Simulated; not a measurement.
Stretching the S1–H2 bond in SH (multiplicity 2 held). Energies count from the point at 1.347 Å.


R- and RO- levels are restricted; in cc, def2 and unpolarised 6-31G sets they are followed outwards from rest. Unrestricted levels (U-) break spin symmetry where that is lower. Active spaces are followed from rest. Levels need not reach the same state.

Correlated levels freeze the cores.

The values were computed with an electronic-structure code. Each number belongs to the level named beside it.

### Question
One of these levels gives 303.9 kJ/mol for the energy at R = 5.389 Å. Name it.
A) RO-PBE/cc-pV(T+d)Z
B) CASSCF(7,5)/cc-pV(T+d)Z
C) U-r2SCAN/cc-pV(T+d)Z
D) RO-HF/cc-pV(T+d)Z

### Answer
B, CASSCF(7,5)/cc-pV(T+d)Z. The others give 833.3 (RO-HF/cc-pV(T+d)Z), 539.6 (RO-PBE/cc-pV(T+d)Z), 370.8 (U-r2SCAN/cc-pV(T+d)Z)

Doubts at one or more of the structures used: a restricted determinant that unrestricted orbitals would lower (RO-HF/cc-pV(T+d)Z, RO-PBE/cc-pV(T+d)Z); a spin-contaminated determinant (U-r2SCAN/cc-pV(T+d)Z).
